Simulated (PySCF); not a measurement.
C₄H₅ (SMILES C1[C@-]2C[C@H]12), charge -1, singlet, at a GFN2-xTB geometry. Base run: MP2/6-31G in PySCF.

Here is a job for PySCF.
```python
from pyscf import gto, scf, mp

mol = gto.Mole()
mol.atom = '''
    C     0.01838829    1.09261235    0.31793151
    C     0.04322136   -1.09887314    0.29296768
    C     0.86364242    0.01454600   -0.41782223
    C    -0.64697488   -0.00242694   -0.43053395
    H    -0.11541859    1.12684033    1.41520083
    H    -0.00676947    2.10157076   -0.11435886
    H    -0.08949244   -1.16110732    1.38913817
    H     0.04081885   -2.09803459   -0.16219775
    H    -1.49880154   -0.00441880   -1.10304047
'''
mol.basis = '6-31g'
mol.charge = -1
mol.verbose = 4
mol.build()

mf = scf.RHF(mol)
mf.kernel()

pt = mp.MP2(mf)
pt.kernel()
print('E(MP2) = %.10f' % pt.e_tot)
```

Each row names what was changed in the base input (with any setting that the change needs).

| change | ΔE vs base (eV) | SCF-reference <S^2> | SCF cycles |
|---|---|---|---|
| base | 0.00 | 0.000 | 10 |
| charge = 0; multiplicity = 4 | ___ | ___ | 16 |
| charge = -1; multiplicity = 3 | 5.92 | 2.022 | 19 |
| charge = 1; multiplicity = 1 | 9.30 | 0.000 | 13 |
| reference = unrestricted | 0.00 | 0.000 | 12 |
| charge = 0; multiplicity = 2 | 0.09 | 0.768 | 17 |
| charge = -2; multiplicity = 2 | 11.41 | 0.762 | 32 |
| charge = -1; multiplicity = 5 | 13.20 | 6.023 | 22 |

Task: Fill in the missing entries.

Result: 
- charge = 0; multiplicity = 4, ΔE vs base (eV): 7.27
- charge = 0; multiplicity = 4, SCF-reference <S^2>: 3.765

Open shells are given as the SCF converged; they aren't shown to be the lowest states, and a large step between rows can be another state.

All states are at the same geometry, so the differences are vertical. Another spin state of an ion may lie lower. Anions depend strongly on diffuse functions, and one that lies above the neutral species isn't bound at this level. A row whose <S^2> is well above S(S+1) is a mixture of spin states.
